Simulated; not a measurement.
Input file:

```yaml
crystal:
  periodic: [false, false, false]
  atoms:
    - {symbol: Cl, position_ang: [0.000000, -1.123941, 2.658280]}
    - {symbol: Ga, position_ang: [0.000000, 0.740772, -0.287062]}
    - {symbol: Cl, position_ang: [0.000000, -0.397876, -2.085574]}
    - {symbol: H, position_ang: [0.000000, 2.285938, -0.287062]}
basis:
  gaussian: {orbitals: cc-pVDZ}
magnetization: {spin_polarized: false}
correlation: {method: bccd_t, electrons: outside_noble_gas}
scf: {lower_state_search: off}
output: {forces: true}
```

```sh
$ dft run in.yaml --threads 1 --pin off --events-out ev --progress --plain --max-ram 2393MiB
```

The program prints:

```
these checks for a lower state are left out or cut short: starts, cluster_reference, orbital_swaps, neighbouring_geometries, increment
756 factors; integrals over basis functions are off by at most 1.0e-3 eV
mean field evaluation 1: about -77353.5487 eV, gradient 2.4e1 eV
mean field evaluation 2: about -77353.5537 eV, gradient 2.4e1 eV
mean field evaluation 4: about -77356.2664 eV, gradient 1.9e0 eV
mean field evaluation 8: about -77356.3048 eV, gradient 1.5e-3 eV
mean field -77356.30475749 eV, -2842.7917658512 hartree, gradient 1.7e-6 eV, S^2 0.000000; 0 other end points of the search recorded, 0 dependent functions left out; unrestricted orbitals would lower it
24 core orbitals not correlated: weight in the atoms' cores, before any rotation towards them, 0.991 or more for the frozen orbitals, at most 0.013 for the correlated occupied ones
reference -77356.30475749 eV, -2842.7917658512 hartree; 9, 9 occupied and 35, 35 virtual orbitals, 756 factors
second order -8.98623969 eV of doubles, -0.00000000 eV of singles
cycle   1  -9.59241591 eV  change   -6.1e-1 eV  update   1.1e-1
cycle   2  -9.81092657 eV  change   -2.2e-1 eV  update   5.2e-2
cycle   3  -9.94749812 eV  change   -1.4e-1 eV  update   4.1e-2
cycle   4  -9.94523448 eV  change    2.3e-3 eV  update   1.6e-2
cycle   5  -9.93509944 eV  change    1.0e-2 eV  update   8.0e-3
cycle   6  -9.93852640 eV  change   -3.4e-3 eV  update   3.2e-3
cycle   7  -9.94042903 eV  change   -1.9e-3 eV  update   1.3e-3
cycle   8  -9.94085196 eV  change   -4.2e-4 eV  update   8.1e-4
cycle   9  -9.94112235 eV  change   -2.7e-4 eV  update   2.7e-4
cycle  10  -9.94113340 eV  change   -1.1e-5 eV  update   9.0e-5
cycle  11  -9.94111617 eV  change    1.7e-5 eV  update   4.3e-5
cycle  12  -9.94111537 eV  change    8.0e-7 eV  update   2.1e-5
cycle  13  -9.94111934 eV  change   -4.0e-6 eV  update   1.4e-5
cycle  14  -9.94112526 eV  change   -5.9e-6 eV  update   1.1e-5
cycle  15  -9.94113032 eV  change   -5.1e-6 eV  update   7.1e-6
cycle  16  -9.94112728 eV  change    3.0e-6 eV  update   3.3e-6
cycle  17  -9.94112611 eV  change    1.2e-6 eV  update   1.4e-6
perturbative correction -0.31684646 eV, -0.0116438928 hartree
the calculation of the forces begins
Total energy: -77366.56273006 eV, -2843.1687393901 hartree
Atom 0 at     0.000000    -1.123941     2.658280 Å, force     0.000000     1.048530    -1.623467 eV/Å
Atom 1 at     0.000000     0.740772    -0.287062 Å, force    -0.000000    -1.163839     1.494855 eV/Å
Atom 2 at     0.000000    -0.397876    -2.085574 Å, force     0.000000    -0.264680    -0.126046 eV/Å
Atom 3 at     0.000000     2.285938    -0.287062 Å, force    -0.000000     0.379989     0.254658 eV/Å
Dipole moment:     0.000000     0.734846    -0.729325 e Å
Checks for a lower state left out: starts, cluster_reference, orbital_swaps, neighbouring_geometries, increment
```

Forces (eV/Å):
```
Cl   0.000  1.049 -1.623
Ga   0.000 -1.164  1.495
Cl   0.000 -0.265 -0.126
H    0.000  0.380  0.255
```

Ran on 1 thread of Intel Xeon, shared host: 15 s wall, 0.26 GiB peak host memory.
